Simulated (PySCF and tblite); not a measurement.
Results of a calculation; reference values are marked as such.
System: C4H6O2, numbered as in [CH3:1]/[C:2]([OH:3])=[CH:4]\[CH:5]=[O:6].

Motion: rotation about the C4–C5 bond (torsion C2–C4–C5–O6 from 0° to 179°, rising). GFN2-xTB gives an electronic barrier of 9.7 kcal/mol and a reaction energy of 2.4 kcal/mol.

Q: What does PBE0/pcSseg-1 + D3(BJ) give on GFN2-xTB geometries?

A: A barrier of 13.1 kcal/mol, 3.4 above the tight-binding barrier (from unrounded values), a reaction energy of 2.1 kcal/mol and, with GFN2-xTB thermal terms, ΔG‡(298 K) = 12.3 kcal/mol and k = 1.2×10⁴ s⁻¹ (2 equivalent paths).

Programs: tblite and PySCF.

Time and hardware: the run behind this (12 atoms in its input) needed 32 s of wall time on one thread of Arm Neoverse V2, with a peak memory of 0.66 GiB. The host was shared, so the time is rough.
